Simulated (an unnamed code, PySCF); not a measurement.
Noncovalent pair: C2H2 (SMILES C#C) (first 4 atoms) with C2H2 (SMILES C#C); geometry from B3LYP-D3(BJ)/def2-TZVP, rigid monomers moved along the line of their centres of mass till H4···C6 is 3.10 Å.
(charge 0, multiplicity 1):
| atom | x (Å) | y (Å) | z (Å) |
|---|---|---|---|
| C | 0.0274 | -0.0638 | -1.1616 |
| C | -0.0176 | 0.0086 | 0.0329 |
| H | 0.0669 | -0.1278 | -2.2216 |
| H | -0.0559 | 0.0714 | 1.0955 |
| C | -0.3586 | 0.5146 | 4.2103 |
| C | 0.3454 | -0.4500 | 4.1261 |
| H | -0.9832 | 1.3713 | 4.2890 |
| H | 0.9700 | -1.3070 | 4.0511 |

Quantity: the interaction energy.

Interaction energies are E(AB) − E(A) − E(B) at the monomers' geometry in the complex; basis-set methods are counterpoise corrected.

Correlated levels freeze the cores. CBS(a, b) extrapolates the correlation energy as X⁻³ and adds the Hartree–Fock energy of set b.

The values were computed with the unnamed code; PySCF for the dispersion terms. Values without a source in brackets are computed.

Costs are ratios of core time to PBE/def2-TZVPPD (roughly 4 s), for whole runs (searches for the state included, and forces where a run took them) on one shared machine, so rough; each difference counts from -5.2 kJ/mol (MP2/CBS(aug-cc-pVDZ, aug-cc-pVTZ) + ΔCCSD(T)/aug-cc-pVDZ, a level with limits of its own).

| level | basis functions | cost | difference (kJ/mol) |
|---|---|---|---|
| PBE/def2-TZVPPD | 216 | ×1 | 0.8 |
| PBE-D3(BJ)/def2-TZVPPD | 216 | ×1 | -1.0 |
| PBE0/def2-TZVPPD | 216 | ×1 | 0.9 |
| PBE0-D3(BJ)/def2-TZVPPD | 216 | ×1 | -1.0 |
| B3LYP/def2-TZVPPD | 216 | ×2 | 2.3 |
| B3LYP-D3(BJ)/def2-TZVPPD | 216 | ×2 | -0.4 |
| MP2/aug-cc-pVTZ | 276 | ×2 | -0.1 |
| r2SCAN/def2-TZVPPD | 216 | ×2 | 0.9 |
| r2SCAN-D3(BJ)/def2-TZVPPD | 216 | ×2 | 0.0 |
| wB97X-V/def2-TZVPPD | 216 | ×3 | -0.1 |
| wB97M-V/def2-TZVPPD | 216 | ×4 | 0.0 |
| CCSD(T)/aug-cc-pVDZ | 128 | ×9 | 0.5 |
